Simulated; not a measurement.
System: wurtzite ZnSe (metastable phase). Method: r²SCAN (PAW).

Settings: plane-wave cutoff 560 eV, 12×12×6 k mesh (along the axes of the cell as run), Fermi–Dirac smearing 0.01 eV, scalar-relativistic PAW data made under PBE.

Shape and atoms are relaxed at each volume.

Pressure at four volumes; x = ln(V/22.756 Å³). One pressure is withheld.

```csv
V (Å³/atom),x,P (GPa)
21.846,-0.0408,2.90
22.756,0.0000,0.00
23.211,0.0198,-1.23
23.667,0.0393,?
```

Problem. Pass a parabola P(x) through the three rows shown, estimate the bulk modulus and its pressure derivative near zero pressure, and predict the withheld pressure.

Solution. Slopes between the rows: (0.00 − (2.90))/(0.0000 − (-0.0408)) = -71.08 and (-1.23 − (0.00))/(0.0198 − (0.0000)) = -62.12 GPa. Their difference over the span 0.0606 is c = 8.96/0.0606 = 147.9 GPa, so P(x) = 2.90 + (-71.08)(x − (-0.0408)) + 147.9 (x − (-0.0408))(x − (0.0000)). At the middle row B = −dP/dx = −[-71.08 + 147.9 × 0.0408] = 65.0 GPa, and B′ = dB/dP = 2c/B = 4.6. At x = 0.0393 the parabola gives -2.33 GPa; the run gives -2.34 GPa. The Birch–Murnaghan fit to the energies at all volumes has B0 = 64.9 GPa and B′ = 4.4.

Note: the bulk modulus comes from volumes at which shape and atoms were relaxed.
